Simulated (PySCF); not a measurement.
**Telling isomers of C₅H₇N apart by NMR**

How the numbers were obtained: PBE0-D3(BJ)/def2-SVP structure, PBE0/pcSseg-1 with gauge-including orbitals, couplings computed with B3LYP/pcJ-1 (spin–dipole term left out of most H,H and C,H couplings), in PySCF (no solvent model, relativity neglected, averaged over atoms made equivalent by symmetry, fast rotation or ring inversion, a single conformation).

References, each an isolated molecule treated in the same way: TMS for ¹H and ¹³C. Multiplet labels drop J under 1 Hz and among equivalent protons, and merge close values. Unscaled 3J(H,H) run several per cent high. Shifts are as computed. Against solution values, carbons near 30 ppm lie about +2 ppm off and those near 130 ppm about +5 ppm. Of 1211 compounds with measured shifts, 218 miss one by over three times the rms of a fit or turn the order of signals round; such compounds aren't used in these exercises.

(1) Tabulate the signals of `C/C=C\CC#N`, `Cn1cccc1` and their relative energies.

(2) What is the quickest way to tell C/C=C\CC#N from Cn1cccc1?

Results:

(1) 
```tsv
SMILES	carbon types	δC	δH	E rel. (kcal/mol)
C/C=C\CC#N	1×C 2×CH 1×CH2 1×CH3	138.4, 126.9, 121.9, 16.4, 15.0	5.88 (dqt, 1H), 5.52 (dtq, 1H), 2.89 (ddq, 2H), 1.76 (ddt, 3H)	17.7
Cn1cccc1	4×CH 1×CH3	124.4, 114.6, 36.1	6.48 (m, 2H), 6.25 (m, 2H), 3.50 (s, 3H)	0.0
```

Energies are electronic energies at PBE0/pcSseg-1 on these geometries, without zero-point or thermal terms, each for the one conformer computed, which needn't be the lowest.

(2) Count the carbon signals: 5 against 3. The first has a nitrile carbon (C) at 121.9 ppm, the second a methyl carbon bonded to N (CH3) at 36.1 ppm. Their most deshielded carbons lie at 138.4 and 124.4 ppm. In the proton spectra the most deshielded non-exchanging signals are 5.88 (dqt, J = 12.4, 8.3, 2.2 Hz, 1H) and 6.48 (m, 2H).

Wall time of the runs with 13 atoms in the input: PBE0/pcSseg-1 NMR shielding (2 runs), 14 to 16 s each; B3LYP/pcJ-1 indirect spin-spin coupling (2 runs), 22 to 35 s each. They ran on one thread of AMD EPYC 7B13 (where recorded). The times give a sense of scale, and aren't a controlled comparison. Some hosts were shared with other jobs, which can slow a run.
